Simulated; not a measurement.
Born–Oppenheimer molecular dynamics of ClH4NSi (7 atoms, charge 0, multiplicity 1). It goes on from the last frame of an earlier run, with new velocities.

The calculation used RKS LDA/STO-3G.

```json
{
 "ensemble": "NVE (velocity Verlet)",
 "time step": "0.25 fs",
 "steps asked": "150",
 "starting velocities drawn for": "400 K",
 "seed": "530527"
}
```

Frames 0.25 fs apart, positions in Å, forces in eV/Å.

Velocities at 7.5 fs (Å/ps):

```
Si 2.22 -14.04 0.21
N -4.86 6.79 0.02
H -19.63 -21.44 16.80
H 2.65 28.13 -23.94
H 5.43 19.74 -52.91
H -45.59 22.12 44.52
Cl 1.79 7.07 0.27
```

```xyz
7
Properties=species:S:1:pos:R:3:forces:R:3 time_fs=7.5 energy_less_start_eV=-0.721 T=1515
Si 0.114 -0.040 -0.086 1.70 0.17 0.10
N -0.076 0.389 1.627 1.74 -0.58 0.11
H -0.139 1.407 1.896 -0.19 -0.14 -0.46
H 0.850 0.044 2.092 -1.58 0.51 -0.40
H 1.551 -0.526 -0.235 -1.32 0.61 -0.09
H -0.220 1.020 -1.108 -0.08 -0.91 0.89
Cl -0.902 -1.871 -0.395 -0.26 0.34 -0.14
7
Properties=species:S:1:pos:R:3:forces:R:3 time_fs=7.75 energy_less_start_eV=-0.731 T=1531
Si 0.115 -0.044 -0.086 1.62 0.38 0.11
N -0.077 0.391 1.627 1.76 -0.84 -0.03
H -0.144 1.402 1.900 -0.23 0.11 -0.44
H 0.850 0.051 2.086 -1.50 0.45 -0.31
H 1.552 -0.521 -0.248 -1.31 0.59 -0.05
H -0.232 1.025 -1.097 -0.06 -0.95 0.87
Cl -0.901 -1.869 -0.395 -0.28 0.26 -0.14
7
Properties=species:S:1:pos:R:3:forces:R:3 time_fs=8 energy_less_start_eV=-0.741 T=1546
Si 0.115 -0.047 -0.086 1.52 0.59 0.14
N -0.078 0.392 1.627 1.75 -1.10 -0.20
H -0.149 1.397 1.904 -0.26 0.36 -0.42
H 0.849 0.059 2.080 -1.39 0.38 -0.21
H 1.552 -0.515 -0.262 -1.29 0.57 -0.01
H -0.243 1.030 -1.085 -0.03 -0.99 0.85
Cl -0.901 -1.868 -0.395 -0.31 0.19 -0.15
7
Properties=species:S:1:pos:R:3:forces:R:3 time_fs=8.25 energy_less_start_eV=-0.749 T=1559
Si 0.116 -0.051 -0.086 1.42 0.80 0.17
N -0.079 0.394 1.627 1.72 -1.33 -0.37
H -0.154 1.391 1.908 -0.30 0.60 -0.39
H 0.848 0.066 2.073 -1.25 0.30 -0.09
H 1.552 -0.509 -0.275 -1.25 0.54 0.02
H -0.254 1.034 -1.072 -0.01 -1.02 0.82
Cl -0.900 -1.866 -0.395 -0.33 0.12 -0.16
7
Properties=species:S:1:pos:R:3:forces:R:3 time_fs=8.5 energy_less_start_eV=-0.756 T=1569
Si 0.117 -0.054 -0.086 1.30 1.00 0.22
N -0.080 0.396 1.627 1.66 -1.54 -0.56
H -0.160 1.387 1.911 -0.34 0.82 -0.37
H 0.845 0.074 2.067 -1.07 0.21 0.04
H 1.550 -0.503 -0.288 -1.20 0.51 0.05
H -0.266 1.038 -1.059 0.02 -1.04 0.78
Cl -0.900 -1.864 -0.395 -0.36 0.04 -0.16
7
Properties=species:S:1:pos:R:3:forces:R:3 time_fs=8.75 energy_less_start_eV=-0.761 T=1577
Si 0.117 -0.058 -0.086 1.17 1.19 0.27
N -0.081 0.397 1.627 1.56 -1.72 -0.76
H -0.166 1.382 1.914 -0.38 1.02 -0.34
H 0.842 0.082 2.060 -0.86 0.11 0.19
H 1.548 -0.497 -0.301 -1.13 0.48 0.08
H -0.277 1.040 -1.046 0.04 -1.05 0.73
Cl -0.900 -1.862 -0.395 -0.39 -0.04 -0.17
7
Properties=species:S:1:pos:R:3:forces:R:3 time_fs=9 energy_less_start_eV=-0.764 T=1582
Si 0.118 -0.061 -0.086 1.03 1.38 0.33
N -0.082 0.399 1.627 1.44 -1.86 -0.95
H -0.171 1.379 1.917 -0.42 1.20 -0.33
H 0.839 0.090 2.054 -0.63 0.01 0.34
H 1.546 -0.490 -0.315 -1.06 0.44 0.11
H -0.289 1.043 -1.032 0.05 -1.06 0.68
Cl -0.899 -1.861 -0.395 -0.41 -0.12 -0.18
7
Properties=species:S:1:pos:R:3:forces:R:3 time_fs=9.25 energy_less_start_eV=-0.765 T=1583
Si 0.119 -0.065 -0.085 0.88 1.57 0.39
N -0.083 0.400 1.627 1.29 -1.95 -1.15
H -0.178 1.376 1.920 -0.46 1.33 -0.32
H 0.835 0.098 2.048 -0.37 -0.09 0.50
H 1.542 -0.483 -0.328 -0.97 0.40 0.13
H -0.300 1.044 -1.018 0.07 -1.05 0.63
Cl -0.899 -1.859 -0.394 -0.44 -0.20 -0.19
7
Properties=species:S:1:pos:R:3:forces:R:3 time_fs=9.5 energy_less_start_eV=-0.763 T=1580
Si 0.119 -0.068 -0.085 0.73 1.74 0.47
N -0.084 0.401 1.627 1.12 -2.00 -1.33
H -0.184 1.374 1.922 -0.49 1.41 -0.32
H 0.831 0.106 2.042 -0.10 -0.19 0.67
H 1.538 -0.476 -0.341 -0.87 0.36 0.15
H -0.312 1.045 -1.003 0.08 -1.04 0.56
Cl -0.898 -1.857 -0.394 -0.47 -0.28 -0.20
7
Properties=species:S:1:pos:R:3:forces:R:3 time_fs=9.75 energy_less_start_eV=-0.760 T=1575
Si 0.120 -0.071 -0.085 0.57 1.91 0.54
N -0.084 0.402 1.626 0.93 -2.00 -1.49
H -0.191 1.372 1.925 -0.52 1.45 -0.33
H 0.827 0.114 2.037 0.18 -0.29 0.83
H 1.534 -0.468 -0.354 -0.76 0.31 0.16
H -0.323 1.046 -0.988 0.09 -1.02 0.49
Cl -0.898 -1.855 -0.394 -0.49 -0.36 -0.21
7
Properties=species:S:1:pos:R:3:forces:R:3 time_fs=10 energy_less_start_eV=-0.754 T=1566
Si 0.121 -0.075 -0.085 0.41 2.07 0.63
N -0.085 0.403 1.626 0.74 -1.96 -1.64
H -0.198 1.372 1.927 -0.54 1.44 -0.36
H 0.823 0.122 2.032 0.46 -0.39 1.00
H 1.529 -0.461 -0.367 -0.65 0.27 0.17
H -0.334 1.045 -0.973 0.09 -1.00 0.42
Cl -0.898 -1.853 -0.394 -0.52 -0.44 -0.22
7
Properties=species:S:1:pos:R:3:forces:R:3 time_fs=10.25 energy_less_start_eV=-0.747 T=1555
Si 0.122 -0.078 -0.085 0.25 2.22 0.71
N -0.085 0.404 1.626 0.54 -1.87 -1.75
H -0.205 1.372 1.929 -0.54 1.38 -0.40
H 0.819 0.129 2.027 0.73 -0.47 1.15
H 1.524 -0.453 -0.380 -0.52 0.22 0.18
H -0.345 1.044 -0.958 0.09 -0.96 0.34
Cl -0.897 -1.852 -0.394 -0.55 -0.52 -0.22
```

Of the whole run (38 fs, mean temperature of the second half 1089 K): The conserved energy stayed within 0.073 meV per atom of its start (net change -0.046 meV per atom), so the integration is sound. The kinetic energy rose, since the run started high on the potential surface and went downhill. A run of 0.037 ps of so small a system gives no equilibrium averages. Limits of this set-up: minimal basis.

Time of the run: 110 s on 1 thread of Arm Neoverse V1, on a shared host, peak memory 0.076 GiB.
